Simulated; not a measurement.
Reactions of `ClC1=CCC1`.

Computed with an electronic-structure code on PBE0-D4/def2-TZVP structures; ΔE is electronic, products minus reactants. CCSD(T)/CBS adds triple-zeta CCSD(T) − MP2 to the extrapolated MP2 energy (def2 sets, frozen cores). This one scheme is used for every species, atoms too. For atomizations the MP2-based limit and the directly extrapolated one differ by several kJ/mol either way, and by 10 to 25 for some Ge, Se and Sn compounds, so smaller differences from it don't rank the levels. Functionals use def2-TZVPP. B3LYP here is the variant with VWN-RPA as its local correlation; programs differ in this. Open shells (•) are unrestricted, without spin–orbit coupling. Spin–orbit coupling would lower the free atoms: a little for C, Cl. Each species was taken in one conformer, which may not be the lowest.

```csv
reaction,HF/CBS(def2) (eV),B3LYP-D4 (eV),CCSD/CBS(def2) (eV),MP2/CBS(def2) (eV),CCSD(T)/CBS(def2) (eV)
`ClC1=CCC1` → `CC=C=CCl`,0.14,0.10,0.31,0.44,0.31
`ClC1=CCC1` → `C=C=CCCl`,0.05,0.08,0.25,0.40,0.27
`ClC1=CCC1` → `CC1(Cl)C=C1`,0.87,0.86,0.89,0.86,0.89
`ClC1=CCC1` + H₂O → `OC1=CCC1` + HCl,-0.05,0.04,0.09,0.20,0.12
`ClC1=CCC1` → `C#CCCCl`,0.03,0.27,0.23,0.27,0.26
`ClC1=CCC1` → `C=CC(=C)Cl`,-0.50,-0.50,-0.36,-0.28,-0.38
`ClC1=CCC1` → `C=C=C(C)Cl`,0.11,0.04,0.24,0.34,0.23
`ClC1=CCC1` → `ClC1C=CC1`,0.02,0.10,0.05,0.09,0.06
`ClC1=CCC1` + H₂ → `C1=CCC1` + HCl,-0.88,-0.59,-0.71,-0.55,-0.64
`ClC1=CCC1` → 4 C• + Cl• + 5 H•,31.22,42.58,41.81,43.58,42.57
```

Largest T1 diagnostic: 0.011, for `CC=C=CCl`.

Wall times of runs on species here (2 to 11 atoms): PBE0-D4/def2-TZVPP single point (13 runs), 0.05 to 3.8 s each; B3LYP-D4/def2-TZVPP single point (13 runs), 0.1 to 6 s each; CCSD(T)/def2-TZVPP single point (13 runs), 0.1 s to 2.6 min each; PBE0-D4/def2-TZVP vibrational analysis (9 runs), 0.15 s to 3.1 min each. They ran on 2 to 4 threads of various AMD EPYC and Arm Neoverse processors (where recorded). Some hosts were shared, and the program was a development build.
